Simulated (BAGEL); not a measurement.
# HF/def2-SVP (density fitting with qzvpp-jkfit) run of C3H4ClF (SMILES C/C=C(\F)Cl)

Aim: the energy change on altering one bond length of C3H4ClF at HF/def2-SVP (density fitting with qzvpp-jkfit), from 2 runs. 

The results are computed with BAGEL 1.2.2.

### 1 The system as given

C3H4ClF: 9 atoms, total charge 0, spin state singlet. As SMILES, `C/C=C(\F)Cl`. The shape is that of a GFN2-xTB optimisation.

Bond lengths: C1–C2 1.497 Å, C2–C3 1.322 Å, C3–F4 1.342 Å, C3–Cl5 1.719 Å, C1–H6 1.085 Å, C1–H7 1.089 Å, C1–H8 1.089 Å, C2–H9 1.077 Å. Some angles: C1–C2–C3 123.0°, C2–C3–F4 122.1°, C2–C3–Cl5 125.6°, F4–C3–Cl5 112.3°, C1–C2–H9 118.9°, C3–C2–H9 118.1°, C2–C1–H6 110.4°, C2–C1–H7 110.6°, C2–C1–H8 110.5°, H6–C1–H7 109.0°.

### 2 The energy at HF/def2-SVP (density fitting with qzvpp-jkfit)

Input file calc.json:

```json
{ "bagel" : [

{
  "title" : "molecule",
  "basis" : "svp",
  "df_basis" : "qzvpp-jkfit",
  "angstrom" : true,
  "geometry" : [
    { "atom" : "C", "xyz" : [   -0.378600,   -1.137660,    0.096920 ] },
    { "atom" : "C", "xyz" : [   -0.214320,    0.320190,    0.393790 ] },
    { "atom" : "C", "xyz" : [    0.551400,    1.119930,   -0.328600 ] },
    { "atom" : "F", "xyz" : [    1.244240,    0.676980,   -1.389110 ] },
    { "atom" : "Cl", "xyz" : [    0.788830,    2.799320,   -0.050830 ] },
    { "atom" : "H", "xyz" : [   -1.026970,   -1.602160,    0.832240 ] },
    { "atom" : "H", "xyz" : [    0.586730,   -1.641030,    0.107100 ] },
    { "atom" : "H", "xyz" : [   -0.809360,   -1.279000,   -0.893070 ] },
    { "atom" : "H", "xyz" : [   -0.741940,    0.743440,    1.231570 ] }
  ]
},
{
  "title" : "hf"
},
{
  "title" : "print",
  "file" : "orbitals.molden",
  "orbitals" : true
}

]}
```

On the command line:

```console
$ BAGEL_NUM_THREADS=1 BAGEL calc.json > calc.out
```

Log:

```text
* using 1 threads per process

  ===============================================================
  ===============================================================

  *** Geometry ***

  { "atom" : "C", "xyz" : [     -0.715450,     -2.149866,      0.183152 ] },
  { "atom" : "C", "xyz" : [     -0.405006,      0.605071,      0.744155 ] },
  { "atom" : "C", "xyz" : [      1.041995,      2.116361,     -0.620964 ] },
  { "atom" : "F", "xyz" : [      2.351273,      1.279307,     -2.625037 ] },
  { "atom" : "Cl", "xyz" : [      1.490673,      5.289948,     -0.096055 ] },
  { "atom" : "H", "xyz" : [     -1.940692,     -3.027644,      1.572706 ] },
  { "atom" : "H", "xyz" : [      1.108759,     -3.101097,      0.202390 ] },
  { "atom" : "H", "xyz" : [     -1.529469,     -2.416960,     -1.687658 ] },
  { "atom" : "H", "xyz" : [     -1.402063,      1.404898,      2.327330 ] },

  Number of auxiliary basis functions:      502

  Since a DF basis is specified, we compute 2- and 3-index integrals:
    o Being stored without compression. Storage requirement is 0.035 GB

  Number of basis functions:       94
  Number of electrons      :       48

    * METHOD: MOLECULE                             0.23

  *** RHF ***

  === Nuclear Repulsion ===
   213.4555838081

      * DIIS with orbital gradients will be used.

  === RHF iteration (svp) ===
      0       -674.34682802          0.01567017           0.07
      1       -674.47196463          0.00945406           0.07
      2       -674.51962073          0.00158568           0.07
      3       -674.52204511          0.00049723           0.07
      4       -674.52225902          0.00013809           0.07
      5       -674.52229642          0.00005031           0.07
      6       -674.52230132          0.00001404           0.07
      7       -674.52230162          0.00000528           0.09
      8       -674.52230166          0.00000163           0.07
      9       -674.52230167          0.00000059           0.07
     10       -674.52230167          0.00000018           0.07
     11       -674.52230167          0.00000007           0.07
     12       -674.52230167          0.00000003           0.07
     13       -674.52230167          0.00000001           0.07
    * SCF iteration converged.

    * Permanent dipole moment:
           (    0.454204,     0.421105,    -0.444798) a.u.

    * METHOD: HF                                   1.19

    * METHOD: PRINT                                0.02

  ===============================================================
```

It took 1.7 s on 1 thread of Arm Neoverse V2, shared host; peak memory 0.14 GiB.

### 3 The distorted shape at the same level

Input file input.json:

```json
{ "bagel" : [

{
  "title" : "molecule",
  "basis" : "svp",
  "df_basis" : "qzvpp-jkfit",
  "angstrom" : true,
  "geometry" : [
    { "atom" : "C", "xyz" : [    0.138317,   -0.968050,    1.284920 ] },
    { "atom" : "C", "xyz" : [    0.302597,    0.489800,    1.581790 ] },
    { "atom" : "C", "xyz" : [    1.068317,    1.289540,    0.859400 ] },
    { "atom" : "F", "xyz" : [    1.761157,    0.846590,   -0.201110 ] },
    { "atom" : "Cl", "xyz" : [    1.305747,    2.968930,    1.137170 ] },
    { "atom" : "H", "xyz" : [   -0.510053,   -1.432550,    2.020240 ] },
    { "atom" : "H", "xyz" : [    1.103647,   -1.471420,    1.295100 ] },
    { "atom" : "H", "xyz" : [   -0.809360,   -1.279000,   -0.893070 ] },
    { "atom" : "H", "xyz" : [   -0.225023,    0.913050,    2.419570 ] }
  ]
},
{
  "title" : "hf"
},
{
  "title" : "print",
  "file" : "orbitals.molden",
  "orbitals" : true
}

]}
```

On the command line:

```console
$ BAGEL_NUM_THREADS=1 BAGEL input.json > input.out
```

Log:

```text
* using 1 threads per process

  ===============================================================
  ===============================================================

  *** Geometry ***

  { "atom" : "C", "xyz" : [      0.261381,     -1.829349,      2.428147 ] },
  { "atom" : "C", "xyz" : [      0.571825,      0.925588,      2.989150 ] },
  { "atom" : "C", "xyz" : [      2.018827,      2.436877,      1.624031 ] },
  { "atom" : "F", "xyz" : [      3.328104,      1.599823,     -0.380043 ] },
  { "atom" : "Cl", "xyz" : [      2.467504,      5.610465,      2.148940 ] },
  { "atom" : "H", "xyz" : [     -0.963860,     -2.707127,      3.817700 ] },
  { "atom" : "H", "xyz" : [      2.085591,     -2.780581,      2.447384 ] },
  { "atom" : "H", "xyz" : [     -1.529469,     -2.416960,     -1.687658 ] },
  { "atom" : "H", "xyz" : [     -0.425232,      1.725414,      4.572325 ] },

  Number of auxiliary basis functions:      502

  Since a DF basis is specified, we compute 2- and 3-index integrals:
    o Being stored without compression. Storage requirement is 0.035 GB

  Number of basis functions:       94
  Number of electrons      :       48

    * METHOD: MOLECULE                             0.23

  *** RHF ***

  === Nuclear Repulsion ===
   210.2888518405

      * DIIS with orbital gradients will be used.

  === RHF iteration (svp) ===
      0       -674.11648381          0.01592358           0.08
      1       -674.24456520          0.01161354           0.07
      2       -674.31840363          0.00161349           0.08
      3       -674.32173080          0.00058192           0.07
      4       -674.32202485          0.00016983           0.07
      5       -674.32208175          0.00007631           0.07
      6       -674.32208954          0.00002765           0.08
      7       -674.32209050          0.00000643           0.07
      8       -674.32209059          0.00000267           0.07
      9       -674.32209060          0.00000113           0.07
     10       -674.32209060          0.00000041           0.07
     11       -674.32209060          0.00000016           0.07
     12       -674.32209060          0.00000007           0.07
     13       -674.32209060          0.00000003           0.07
     14       -674.32209060          0.00000001           0.07
     15       -674.32209060          0.00000001           0.07
    * SCF iteration converged.

    * Permanent dipole moment:
           (   -0.060184,    -0.100608,    -1.188879) a.u.

    * METHOD: HF                                   1.35

    * METHOD: PRINT                                0.02

  ===============================================================
```

Wall time 1.9 s (1 thread of Arm Neoverse V2, shared host); peak memory 0.14 GiB.

### 4 Summary of results

Level: HF/def2-SVP (density fitting with qzvpp-jkfit).

| quantity | value |
| --- | --- |
| first shape: total energy | -674.52230 Eh |
| first shape: dipole moment | 1.94 D |
| first shape: HOMO energy | -9.88 eV |
| first shape: LUMO energy | 4.26 eV |
| first shape: HOMO–LUMO gap | 14.14 eV |
| distorted shape: total energy | -674.32209 Eh |
| distorted shape: dipole moment | 3.04 D |
| distorted shape: HOMO energy | -8.56 eV |
| distorted shape: LUMO energy | 0.10 eV |
| distorted shape: HOMO–LUMO gap | 8.66 eV |
| energy change with the C1–H8 bond stretched from 1.089 to 2.396 Å | 5.448 eV |

**Reading.** One bond (distorted shape) is far stretched, which a spin-restricted single reference describes badly; a broken-symmetry solution may lie lower. With the C1–H8 bond stretched from 1.089 to 2.396 Å the energy rises by 5.45 eV (526 kJ/mol). The first shape isn't relaxed at this level, so the change isn't measured from a minimum. A restricted reference can't describe the breaking bond well at this length.
